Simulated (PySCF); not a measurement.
Species: C4H2ClF.
Cartesian coordinates in Å at the PBE0-D3(BJ)/def2-SVP level; atoms count from 1:
```
atom  x, y, z in Å
C1     2.1596    0.1195    0.2203
C2     0.9937   -0.2057    0.3071
C3    -0.3572   -0.6119    0.4049
C4    -1.4001    0.2298    0.4723
F5    -2.6349   -0.2165    0.5503
Cl6   -1.3006    1.9312    0.4633
H7     3.1908    0.4086    0.1359
H8    -0.5980   -1.6793    0.4244
```

Computed, not measured: EOM-IP-CCSD/aug-cc-pVDZ in PySCF, restricted Hartree–Fock reference, 10 core orbitals frozen, non-relativistic, gas phase, PBE0-D3(BJ)/def2-SVP geometry.

Hartree–Fock orbital energies give these Koopmans values (eV): HOMO 9.48, HOMO-1 11.11, HOMO-2 12.60, HOMO-3 13.42, HOMO-4 14.59, HOMO-5 16.09, HOMO-6 17.77, HOMO-7 19.45.

Task: What vertical ionisation energies does EOM-IP-CCSD give?

Result: 
```
leading hole (HF orbital)  Koopmans (eV)  EOM-IP-CCSD (eV)  change (eV)  one-hole share
                     HOMO           9.48              9.38        -0.10            0.96
                   HOMO-1          11.11             10.95        -0.16            0.96
                   HOMO-2          12.60             12.02        -0.58            0.94
                   HOMO-3          13.42             12.37        -1.05            0.95
                   HOMO-4          14.59             13.34        -1.25            0.94
                   HOMO-5          16.09             14.49        -1.60            0.95
                   HOMO-6          17.77             15.71        -2.06            0.94
                   HOMO-7          19.45             17.41        -2.04            0.93
```

Task: Does the order of the lines follow the orbital energies?

Result: Yes, no two lines change places. The corrections run from -2.06 to -0.10 eV, with a mean of -1.10 eV over the 8 lines; no line lies above its Koopmans value.

Task: At what kinetic energies would He II light (40.81 eV) eject these electrons?

Result: 31.43 eV (HOMO), 29.86 eV (HOMO-1), 28.79 eV (HOMO-2), 28.44 eV (HOMO-3), 27.47 eV (HOMO-4), 26.32 eV (HOMO-5), 25.10 eV (HOMO-6), 23.40 eV (HOMO-7).

One root was sought for each valence orbital with −ε under 21 eV, eight at most, so deeper holes and satellites are missing; no vibrational structure.

Timing: the PySCF run behind this (8 atoms in its input) needed 6.2 min (wall time) on one thread of Arm Neoverse V2, with a peak memory of 2.9 GiB. The host was shared with other jobs, which can slow a run.
